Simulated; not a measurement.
Input:

Input:
```yaml
crystal:
  periodic: [false, false, false]
  atoms:
    - {symbol: Li, position_ang: [-0.00000000, -0.00000000, -1.22205568]}
    - {symbol: F, position_ang: [0.00000000, 0.00000000, 0.40735189]}
basis:
  gaussian:
    orbitals: def2-TZVP
hamiltonian:
  xc: {name: PBE0}
total_charge: -1
magnetization: {spin_polarized: true, initial_magnetization: 1}
```

Question: Which total energy does the run end on?

Answer: -107.35539 Eh (PBE0/def2-TZVP). The basis has 45 functions.
